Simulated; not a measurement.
**Nudged elastic band run: BFH$_{4}$**

The input (input.yaml):

```yaml
crystal:
  periodic: [false, false, false]
  atoms:
    - { symbol: B, position_ang: [-0.010303, 0.47351, 0.02357] }
    - { symbol: F, position_ang: [-0.022454, 0.992388, 1.236563] }
    - { symbol: H, position_ang: [1.061153, 0.292188, -0.501424] }
    - { symbol: H, position_ang: [-1.071838, 0.225776, -0.494385] }
    - { symbol: H, position_ang: [0.079878, -2.387684, 0.643375] }
    - { symbol: H, position_ang: [0.074964, -2.122077, 1.356501] }
basis:
  gaussian: { orbitals: def2-SVP }
hamiltonian:
  xc: b3lyp
neb:
  order_check: false
  images: 7
  f_tol: 0.05
  max_iterations: 60
  final_atoms:
    - { symbol: B, position_ang: [0.01407556, -0.35121177, -0.25132864] }
    - { symbol: F, position_ang: [0.01157575, -0.05545012, 1.70017469] }
    - { symbol: H, position_ang: [1.03761508, 0.22666855, -0.51425919] }
    - { symbol: H, position_ang: [-1.04457002, 0.16287415, -0.50752895] }
    - { symbol: H, position_ang: [0.05145214, -1.55650609, -0.11662448] }
    - { symbol: H, position_ang: [0.0412515, -0.95227372, 1.95376657] }
  initial_path:
    images:
      - { positions_ang: [[-0.010303, 0.47351, 0.02357], [-0.022454, 0.992388, 1.236563], [1.061153, 0.292188, -0.501424], [-1.071838, 0.225776, -0.494385], [0.079878, -2.387684, 0.643375], [0.074964, -2.122077, 1.356501]] }
      - { positions_ang: [[-0.0079272, 0.35668455, 0.01944833], [-0.01701724, 0.73887101, 1.34663486], [1.05328109, 0.2236539, -0.52303278], [-1.06171128, 0.17289131, -0.51774081], [0.07594341, -2.14424363, 0.59583786], [0.06883122, -1.87375615, 1.34305254]] }
      - { positions_ang: [[-0.0055514, 0.23985911, 0.01532666], [-0.01158048, 0.48535402, 1.45670673], [1.04540918, 0.15511981, -0.54464157], [-1.05158455, 0.12000662, -0.54109663], [0.07200881, -1.90080325, 0.54830072], [0.06269844, -1.6254353, 1.32960409]] }
      - { positions_ang: [[-0.0031756, 0.12303366, 0.011205], [-0.00614372, 0.23183702, 1.56677859], [1.03753727, 0.08658571, -0.56625035], [-1.04145783, 0.06712193, -0.56445244], [0.06807422, -1.65736288, 0.50076358], [0.05656565, -1.37711445, 1.31615563]] }
      - { positions_ang: [[-0.0007998, 0.00620822, 0.00708333], [-0.00070696, -0.02167997, 1.67685045], [1.02966536, 0.01805162, -0.58785914], [-1.03133111, 0.01423724, -0.58780826], [0.06413962, -1.41392251, 0.45322644], [0.05043287, -1.1287936, 1.30270718]] }
      - { positions_ang: [[0.00291904, -0.08314678, -0.05751966], [0.00236372, -0.03012251, 1.68268151], [1.03165279, 0.07020585, -0.56945915], [-1.03464084, 0.05139647, -0.56773843], [0.06096775, -1.44956841, 0.31076371], [0.04813753, -1.08466363, 1.46547202]] }
      - { positions_ang: [[0.00663788, -0.17250178, -0.12212266], [0.00543439, -0.03856505, 1.68851257], [1.03364022, 0.12236008, -0.55105916], [-1.03795057, 0.08855569, -0.5476686], [0.05779588, -1.4852143, 0.16830098], [0.04584219, -1.04053366, 1.62823687]] }
      - { positions_ang: [[0.01035672, -0.26185677, -0.18672565], [0.00850507, -0.04700758, 1.69434363], [1.03562765, 0.17451432, -0.53265918], [-1.04126029, 0.12571492, -0.52759878], [0.05462401, -1.5208602, 0.02583825], [0.04354684, -0.99640369, 1.79100172]] }
      - { positions_ang: [[0.01407556, -0.35121177, -0.25132864], [0.01157575, -0.05545012, 1.70017469], [1.03761508, 0.22666855, -0.51425919], [-1.04457002, 0.16287415, -0.50752895], [0.05145214, -1.55650609, -0.11662448], [0.0412515, -0.95227372, 1.95376657]] }
```

Run as:

```bash
$ dft run input.yaml --threads 1 --pin off --max-ram 2048MiB --backend cpu --events-out ev --progress --plain --runs-dir out
```

Output, in part (warnings, iteration lines, the closing report on the highest movable image, with atoms numbered from 0):

```
NEB end point (image 0): max|allowed force component| = 2.398e-2 eV/Å (the criterion of neb.relax_end_points is 1.000e-2)
NEB end point (image 8): max|allowed force component| = 1.397e-2 eV/Å (the criterion of neb.relax_end_points is 1.000e-2)
NEB iter   1: max|band force component| = 4.047e0 eV/Å  barrier→ = 2.7174 eV  barrier← = 1.3962 eV  Δτ_max = 0.2000 Å  (180 SCF iters)
NEB iter   2: max|band force component| = 2.624e0 eV/Å  barrier→ = 1.7728 eV  barrier← = 0.4515 eV  Δτ_max = 0.2000 Å  (175 SCF iters)
NEB iter   3: max|band force component| = 3.623e0 eV/Å  barrier→ = 2.0082 eV  barrier← = 0.6870 eV  Δτ_max = 0.1043 Å  (171 SCF iters)
NEB iter   4: max|band force component| = 3.944e0 eV/Å  barrier→ = 2.3138 eV  barrier← = 0.9925 eV  Δτ_max = 0.0499 Å  (165 SCF iters)
NEB iter   5: max|band force component| = 2.672e0 eV/Å  barrier→ = 1.9436 eV  barrier← = 0.6224 eV  Δτ_max = 0.0995 Å  (152 SCF iters)
NEB iter   6: max|band force component| = 1.121e0 eV/Å  barrier→ = 1.6263 eV  barrier← = 0.3050 eV  Δτ_max = 0.0709 Å  (162 SCF iters)
NEB iter   7: max|band force component| = 6.820e-1 eV/Å  barrier→ = 1.6085 eV  barrier← = 0.2872 eV  CI = image 6  Δτ_max = 0.1397 Å  (150 SCF iters)
NEB iter   8: max|band force component| = 2.149e0 eV/Å  barrier→ = 1.7283 eV  barrier← = 0.4071 eV  CI = image 6  Δτ_max = 0.0687 Å  (165 SCF iters)
NEB iter   9: max|band force component| = 8.765e-1 eV/Å  barrier→ = 1.7190 eV  barrier← = 0.3977 eV  CI = image 6  Δτ_max = 0.0703 Å  (159 SCF iters)
NEB iter  10: max|band force component| = 1.391e-1 eV/Å  barrier→ = 1.7174 eV  barrier← = 0.3962 eV  CI = image 6  Δτ_max = 0.0923 Å  (148 SCF iters)
NEB iter  11: max|band force component| = 8.601e-2 eV/Å  barrier→ = 1.7168 eV  barrier← = 0.3956 eV  CI = image 6  Δτ_max = 0.0787 Å  (142 SCF iters)
NEB iter  12: max|band force component| = 2.330e-2 eV/Å  barrier→ = 1.7168 eV  barrier← = 0.3955 eV  CI = image 6  Δτ_max = 0.0000 Å  (281 SCF iters)
Total energy: -3454.31159396 eV, -126.9436096617 hartree
Atom 0 at     0.010461    -0.223372     0.020354 Å, force     0.002992     0.003959     0.003168 eV/Å
Atom 1 at     0.014829     0.047862     1.635015 Å, force     0.001115     0.003951     0.001680 eV/Å
Atom 2 at     1.056071     0.123170    -0.455668 Å, force    -0.005991    -0.001737     0.000181 eV/Å
Atom 3 at    -1.058950     0.066162    -0.440334 Å, force     0.003429    -0.002156    -0.000929 eV/Å
Atom 4 at     0.047466    -1.517458     0.275733 Å, force     0.000149    -0.000217    -0.000044 eV/Å
Atom 5 at     0.041524    -1.022263     1.229099 Å, force    -0.001694    -0.003800    -0.004057 eV/Å
Dipole moment:     0.007872    -0.271644     0.057488 e Å
```

It converged. A vibrational analysis at the climbing image gives one clearly imaginary mode, 1142i cm⁻¹: a first-order saddle point. The orbitals stay closed-shell, which can raise the energy where a bond breaks towards radicals; this wasn't checked here.

Final band (atoms are numbered from 1 in the order of the input):

| image | path coordinate (Å) | energy (eV) | B1–F2 (Å) | H5–H6 (Å) | B1–H5 (Å) |
| --- | --- | --- | --- | --- | --- |
| 0 | 0.00 | 0.00 | 1.32 | 0.76 | 2.93 |
| 1 | 0.35 | 0.01 | 1.32 | 0.76 | 2.62 |
| 2 | 0.69 | 0.05 | 1.32 | 0.76 | 2.32 |
| 3 | 1.04 | 0.16 | 1.33 | 0.76 | 2.03 |
| 4 | 1.38 | 0.46 | 1.36 | 0.77 | 1.74 |
| 5 | 1.73 | 1.14 | 1.46 | 0.84 | 1.48 |
| 6 | 2.08 | 1.72 | 1.64 | 1.07 | 1.32 |
| 7 | 2.54 | 1.40 | 1.90 | 1.57 | 1.23 |
| 8 | 3.00 | 1.32 | 1.97 | 2.16 | 1.21 |

Run time: 55 s on 1 thread of Intel(R) Xeon(R) 6975P-C (Granite Rapids) (shared host), peak memory 0.094 GiB.
